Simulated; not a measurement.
Input file for the program: R-B3LYP/def2-TZVPPD on CH6Si (SMILES C[SiH3]) with ghost functions. Files ending in .json are basis or fitting sets from the Basis Set Exchange.

Input:
```yaml
crystal:
  periodic: [false, false, false]
  atoms:
    - {symbol: C, position_ang: [0.33057049, 0.79650801, 5.06612237]}
    - {symbol: Si, position_ang: [-0.21887585, -0.25298267, 3.61581040]}
    - {symbol: H, position_ang: [0.07533754, 1.84546996, 4.90685883]}
    - {symbol: H, position_ang: [1.41002985, 0.72720566, 5.21038777]}
    - {symbol: H, position_ang: [-0.15584137, 0.46569109, 5.98564966]}
    - {symbol: H, position_ang: [-1.67973427, -0.14914290, 3.39460891]}
    - {symbol: H, position_ang: [0.13869320, -1.67703675, 3.81060264]}
    - {symbol: H, position_ang: [0.45777707, 0.21237477, 2.37253275]}
basis:
  gaussian:
    orbitals: def2-TZVPPD.json
    ghost_atoms:
      - {symbol: Cl, position_ang: [-0.56148929, -0.68711842, -0.50006534]}
      - {symbol: H, position_ang: [-0.12151837, -0.26959638, 0.63588191]}
hamiltonian:
  xc: {name: B3LYP}
scf: {lower_state_search: off}
```

The head of its log:

```
WARN dft: RAYON_NUM_THREADS=2 ignored (pool sized by the plan → 2); use --threads N
Functional definition: B3LYP
these checks for a lower state are left out or cut short: stability, starts, cluster_reference, orbital_swaps, neighbouring_geometries, increment
integrals: 0.18 GiB planned
1218 factors; their error is unknown
mean field: 1.44 GiB planned
mean field evaluation 1: about -9008.0802 eV, gradient 5.2e1 eV
mean field evaluation 2: about -9004.2851 eV, gradient 6.0e1 eV
```

Task: What total energy does the run end on?

Result: -331.2622 hartree.
